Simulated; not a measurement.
C2H3O2, charge -1, singlet, at the geometry of the source list (a gas-phase anion, which may not be bound at this level); PBE0/6-311G**.

The program was given this input:
Input:
```yaml
crystal:
  periodic: [false, false, false]
  atoms:
    - {symbol: C, position_ang: [-1.05528800, -0.06733800, 0.00000000]}
    - {symbol: O, position_ang: [-0.83509800, -1.26168100, 0.00000000]}
    - {symbol: O, position_ang: [-0.12407900, 0.90336900, 0.00000000]}
    - {symbol: H, position_ang: [-2.05243900, 0.39112600, 0.00000000]}
    - {symbol: C, position_ang: [1.23282000, 0.41381500, 0.00000000]}
    - {symbol: H, position_ang: [1.41704200, -0.18964400, 0.88939700]}
    - {symbol: H, position_ang: [1.41704200, -0.18964400, -0.88939700]}
basis:
  gaussian:
    orbitals: 6-311G__.json
hamiltonian:
  xc: pbe0
total_charge: -1
accuracy: high
```
The basis file holds 6-311G** in the JSON format of the Basis Set Exchange.

Output, abridged:

```
Functional definition: PBE0
1835 factors; integrals over basis functions are off by at most 3.8e-9 eV
mean field evaluation 1: about -6205.8076 eV, gradient 4.0e1 eV
mean field evaluation 2: about -6172.3280 eV, gradient 9.3e1 eV
mean field evaluation 4: about -6208.9444 eV, gradient 1.3e1 eV
mean field evaluation 8: about -6209.3394 eV, gradient 6.6e-1 eV
mean field evaluation 16: about -6209.3355 eV, gradient 1.1e-4 eV
mean field -6209.33545192 eV, -228.1888690192 hartree, gradient 5.6e-8 eV, S^2 0.000000; 0 other end points of the search recorded, 0 dependent functions left out
reference -6209.33545430 eV, -228.1888691070 hartree; 16, 16 occupied and 74, 74 virtual orbitals, 1835 factors
Total energy: -6209.33545430 eV, -228.1888691070 hartree
```
